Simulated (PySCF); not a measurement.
## Proton affinity of 2-pentyne, site by site

Parent: 2-pentyne, `CC#CCC` (C5H8). Atom numbers as in the mapped SMILES `[CH3:1][C:2]#[C:3][CH2:4][CH3:5]`.

Energies: ωB97X-D3(BJ)/def2-TZVP (PySCF, density fitting, integration grid level 2) on PBE0-D3(BJ)/def2-SVP structures. ωB97X-D3(BJ) is ωB97X-V with D3(BJ) in place of VV10. Thermal corrections: PBE0-D3(BJ)/def2-SVP frequencies, unscaled, ideal gas at 298.15 K and 1 bar, quasi-RRHO entropy.

| site | product | PA / kJ/mol | GB / kJ/mol | gas share | above best in water / kJ/mol | above best in 1,4-dioxane / kJ/mol |
| --- | --- | --- | --- | --- | --- | --- |
| C2 (alkyne carbon) | `CC=[C+]CC` | 791 | 760 | 82 % | 0.0 | 0.0 |
| C3 (alkyne carbon) | `C[C+]=CCC` | 787 | 756 | 18 % | 0.8 | 2.1 |

PA is −ΔH and GB is −ΔG of B + H⁺ → BH⁺ in the gas phase. Shares are Boltzmann weights among the listed products; an error of 10 kJ/mol changes a ratio about 56-fold. Sites whose products fell apart, merged with another or lost in a GFN2-xTB screen aren't listed. Values in solvent are IEF-PCM free energies relative to the most favourable product.

C2 (alkyne carbon) comes out 4 kJ/mol ahead of C3 in free energy (3.3 kJ/mol in electronic energy). That lies inside the method's error, so the order is undecided and the shares mean little.

In water the product from C2 is solvated 226 kJ/mol more strongly than the parent (electrostatics only).

In 1,4-dioxane the product from C2 is solvated 125 kJ/mol more strongly than the parent (electrostatics only).

Measured values (NIST Chemistry WebBook, evaluated or the median of agreeing entries): proton affinity (−ΔH) 810 kJ/mol (computed 791, difference -19); gas-phase basicity (−ΔG) 778 kJ/mol (computed 760, difference -18). These are compared with the most favourable site that keeps the skeleton.

Note: the order of C2 and C3 is undecided: the gaps lie inside the method's error (some 10 kJ/mol, one structure a species); protonation at a multiple bond is drawn as the open cation; a hydrogen-bridged form may lie lower, and the ion may have rearranged by a hydride shift.

Structures, frequencies and single points took 15 min of wall time on 1 thread of Arm Neoverse V1 (shared host), launched as `OMP_NUM_THREADS=1 python redox_run.py task.json out`.
